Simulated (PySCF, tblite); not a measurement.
**A complex of bromide and 2 × acetonitrile**

A gas-phase complex of bromide and 2 × acetonitrile; charge -1, singlet. The structure comes from a short search (6 tight-binding starts) and was relaxed by PBE0-D3(BJ)/def2-SVPD; another way of binding may lie lower. No frequency run checks that it is a minimum.

Parts: 1 = bromide ([Br-]), atoms 1, charge -1; 2 = acetonitrile (CC#N), atoms 2–7; 3 = acetonitrile (CC#N), atoms 8–13.

| atom | part | x (Å) | y (Å) | z (Å) |
| --- | --- | --- | --- | --- |
| Br1 | 1 | 0.753 | 0.101 | -0.347 |
| C2 | 2 | -0.827 | 2.972 | 1.143 |
| C3 | 2 | -1.555 | 2.673 | 2.359 |
| N4 | 2 | -2.142 | 2.419 | 3.324 |
| H5 | 2 | -1.525 | 3.324 | 0.371 |
| H6 | 2 | -0.310 | 2.063 | 0.760 |
| H7 | 2 | -0.072 | 3.745 | 1.334 |
| C8 | 3 | -2.781 | 0.092 | 0.364 |
| C9 | 3 | -3.489 | 1.185 | -0.269 |
| N10 | 3 | -4.044 | 2.069 | -0.772 |
| H11 | 3 | -3.226 | -0.868 | 0.068 |
| H12 | 3 | -2.836 | 0.199 | 1.456 |
| H13 | 3 | -1.710 | 0.091 | 0.062 |

```tsv
contact	kind (by geometry)	distance (Å)	angle (°)
H6···Br1	C–H hydrogen bond	2.491	174
H13···Br1	C–H hydrogen bond	2.497	174
```

Interaction energies are complex less parts, with the parts frozen as they stand in it; counterpoise-corrected, in kcal/mol (PySCF).

**Question.** Give the interaction energy at each level run.

**Answer.** 
```csv
level,interaction,superposition error removed
wB97M-D3(BJ)/def2-SVPD,-24.35,-1.48
PBE0-D3(BJ)/def2-SVPD,-25.99,-1.40
```

**Question.** What holds them together? Decompose the wB97M-D3(BJ)/def2-SVPD energy: frozen parts, their antisymmetrised product, then relaxation.

**Answer.** electrostatic -30.4, Pauli repulsion +21.0, orbital relaxation -12.8, dispersion correction -3.7 kcal/mol, which sum to the value before the counterpoise correction; the Pauli term holds the exchange-correlation of the frozen density too. Of the attraction, 65 % is electrostatic, 27 % is orbital relaxation, 8 % is dispersion correction.

**Question.** Are the pair energies additive?

**Answer.** The pairs sum to -26.30 kcal/mol (1–2 -11.8, 1–3 -11.8, 2–3 -2.7); the rest of +1.95 is a many-body weakening.

The parts were also relaxed and run alone, at the levels used for the complex: shieldings by PBE0/aug-pcSseg-1; core levels by delta-SCF with SCAN, aug-pcX-2 on the ionised atom and aug-pcseg-1 elsewhere, spin-free X2C.

**Question.** How do these values change when the complex forms?

**Answer.** 
```json
{"property": "C2–H6 bond (Å)", "alone": "1.098", "in the complex": "1.113", "change": "+0.015"}
{"property": "shielding of H6 (ppm)", "alone": "29.47", "in the complex": "24.23", "change": "-5.23"}
{"property": "shielding of Br1 (ppm)", "alone": "3126.9", "in the complex": "2868.3", "change": "-258.7"}
{"property": "shielding of H13 (ppm)", "alone": "29.47", "in the complex": "24.29", "change": "-5.17"}
{"property": "shielding of C2 (ppm)", "alone": "183.7", "in the complex": "180.1", "change": "-3.6"}
{"property": "C2 1s core level (eV)", "alone": "292.76", "in the complex": "288.37", "change": "-4.39"}
```

Shieldings and excitations lack spin-orbit coupling, which matters at and next to atoms heavier than Zn.

Cost: 5 timed runs behind this (inputs of 13 atoms) needed 32 s to 2.3 min of wall time each (median 52 s), on one thread of Intel Xeon Platinum 8488C. Among them: PBE0/aug-pcSseg-1 NMR shielding in PySCF, 52 s. The hosts were shared with other jobs.
